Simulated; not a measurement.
A first try at a ladder of methods at one geometry of AlH3O2, SMILES [OH][AlH][OH], using the program's Python interface.

Script `methods_alh3o2.py`:
```python
'''AlH3O2 at several levels of theory.'''

import dft

BASIS_SET = 'cc-pVDZ'

GEOMETRY = '''
O    -1.23560   -0.87770   -0.69360
Al    0.16340    0.20160   -0.27780
O     0.75670    0.24420    1.43460
H    -1.98890   -0.22620   -0.57210
H     0.89050    1.06680   -1.42310
H     1.45600   -0.47260    1.48580
'''


def main() -> None:
    system = dft.Crystal.molecule()
    for line in GEOMETRY.strip().splitlines():
        symbol, *xyz = line.split()
        system = system.atom(symbol, [float(v) for v in xyz])

    job = system.calculation().basis(gaussian=BASIS_SET)

    methods = ['mp2', 'ccsd', 'ccsd_t']
    reports = [job.correlation(m).run(threads=1).report for m in methods]
    print(f'Hartree-Fock reference {reports[0]["reference_energy_ev"] / 27.211386246:.6f} Ha')
    best = reports[-1]['free_energy_ev'] - reports[-1]['reference_energy_ev']
    for method, each in zip(methods, reports):
        gained = each['energy'] - each['reference_energy_ev']
        print(f'{method:8s} total {each["free_energy_ev"] / 27.211386246:.6f} Ha  correlation {gained:9.4f} eV  ({100 * gained / best:.1f} % of the last)')


if __name__ == '__main__':
    main()
```

```console
$ python methods_alh3o2.py
Hartree-Fock reference -393.463130 Ha
Traceback (most recent call last):
  File "methods_alh3o2.py", line 35, in <module>
    main()
    ~~~~^^
  File "methods_alh3o2.py", line 30, in main
    gained = each['energy'] - each['reference_energy_ev']
             ~~~~^^^^^^^^^^
KeyError: 'energy'
```

What is wrong, and how is it mended?

The fault: the report has no such key (the free energy stands under free_energy_ev). Mended:

```diff
--- before
+++ after
@@ -29,3 +29,3 @@
     for method, each in zip(methods, reports):
-        gained = each['energy'] - each['reference_energy_ev']
+        gained = each['free_energy_ev'] - each['reference_energy_ev']
         print(f'{method:8s} total {each["free_energy_ev"] / 27.211386246:.6f} Ha  correlation {gained:9.4f} eV  ({100 * gained / best:.1f} % of the last)')
```

With that change:

```console
$ python methods_alh3o2.py
Hartree-Fock reference -393.463130 Ha
mp2      total -393.918355 Ha  correlation  -12.3873 eV  (94.5 % of the last)
ccsd     total -393.934574 Ha  correlation  -12.8287 eV  (97.9 % of the last)
ccsd_t   total -393.944890 Ha  correlation  -13.1094 eV  (100.0 % of the last)
```

Reading the output:
- Total energies depend on the basis set; only differences at equal settings carry meaning.
- The geometry is a force-field or estimated start, not a minimum of this method, and the basis set is short of its limit. A lower total doesn't mark the better method: functionals have no common bound, and MP2 and coupled cluster aren't variational.
- Inner cores stay frozen, so this is valence correlation.
- For Al to Cl the sets with a tight d function, cc-pV(X+d)Z, are usual.
- Finished in 3.2 s on 1 thread of Arm Neoverse V1, with other jobs on the host, peak memory 0.19 GiB.
